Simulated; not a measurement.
HLi, charge -1, doublet, at the geometry of the source list (a state made from the parent by changing its charge; the spin is typed, not shown lowest) (a gas-phase anion, which may not be bound at this level); CAM-B3LYP/6-31G*.

The program was given this input:
Input:
```yaml
crystal:
  periodic: [false, false, false]
  atoms:
    - {symbol: Li, position_ang: [0.38270000, 0.11610000, -0.55960000]}
    - {symbol: H, position_ang: [-0.38270000, -0.11610000, 0.55960000]}
basis:
  gaussian:
    orbitals: 6-31G*
hamiltonian:
  xc: cam_b3lyp
total_charge: -1
magnetization: {spin_polarized: true, initial_magnetization: 1}
```

What the program printed (banner, timings and long lists left out):

```
Functional definition: CAM-B3LYP
167 factors; their error is unknown
88 factors; integrals over basis functions are off by at most 5.7e-5 eV
mean field evaluation 1: about -218.6344 eV, gradient 2.4e0 eV
mean field evaluation 2: about -218.8514 eV, gradient 1.2e0 eV
mean field evaluation 4: about -218.9157 eV, gradient 2.3e-1 eV
mean field evaluation 8: about -218.9108 eV, gradient 1.1e-2 eV
mean field evaluation 16: about -218.8038 eV, gradient 9.3e-1 eV
mean field -218.91083351 eV, -8.0448247485 hartree, gradient 1.8e-5 eV, S^2 0.750679; 1 other end points of the search recorded, 0 dependent functions left out
reference -218.91092020 eV, -8.0448279340 hartree; 3, 2 occupied and 14, 15 virtual orbitals, 167 factors
Total energy: -218.91092020 eV, -8.0448279340 hartree
```
